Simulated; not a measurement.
Species: C$_{4}$H$_{3}$S (charge 0, doublet). SMILES: [c]1ccsc1
Structure (B3LYP-D3(BJ)/def2-TZVP minimum search):
```xyz
8

S      0.0011     0.0182     1.1362
C      0.0026     1.2954    -0.0469
C     -0.0025    -1.2024    -0.0775
C      0.0003     0.7306    -1.2666
C     -0.0026    -0.6765    -1.3412
H      0.0050     2.3282     0.2558
H     -0.0044    -2.2424     0.2072
H     -0.0047    -1.2602    -2.2485
```
Charge 0, spin multiplicity 2.

Wanted: enthalpy of formation at 298 K, in kcal/mol. Terms: non-relativistic; six Cartesian d functions in 6-31G* and its kin unless marked 5d; dispersion terms only where a functional's name holds one; no spin-orbit coupling; open shells spin-unrestricted. First-principles rows: single points at B3LYP-D3(BJ) geometries, with unscaled harmonic terms from B3LYP/6-31G* at its own minima, enthalpies of formation by atomisation with measured atoms.

```csv
species,coefficient,"E at B3LYP/6-31G*, Eh","E at wB97X-V/def2-TZVPD, Eh","H(298 K) - E, kcal/mol"
[c]1ccsc1,+1,-552.31045,-552.27738,37.10
C atom,-4,-37.84628,-37.84665,-
H atom,-3,-0.50027,-0.50049,-
S atom,-1,-398.10499,-398.04881,-
```

The atoms take no thermal term, since their enthalpies of formation at 0 K are used: the result is the sum of coefficient times E, plus the molecule's thermal term, plus number times (enthalpy of formation minus H(298) - H(0)) over the atoms. Measured values of the atoms (G2/97 table in ASE), kcal/mol:

```tsv
atom	number	enthalpy of formation of the gas at 0 K	H(298) - H(0) of the element's standard state
C	4	169.98	0.25
H	3	51.63	1.01
S	1	65.66	1.05
```

 1 Eh = 627.5095 kcal/mol.

Problem. Work the quantity out at each level.

Solution. 
- B3LYP/6-31G*: the sum of coefficient times E is -1.31953 Eh, or -828.02 kcal/mol; the thermal terms add 37.10; the atoms' measured terms add 895.39. Result: 104.5 kcal/mol.
- wB97X-V/def2-TZVPD: the sum of coefficient times E is -1.34050 Eh, or -841.18 kcal/mol; the thermal terms add 37.10; the atoms' measured terms add 895.39. Result: 91.3 kcal/mol.
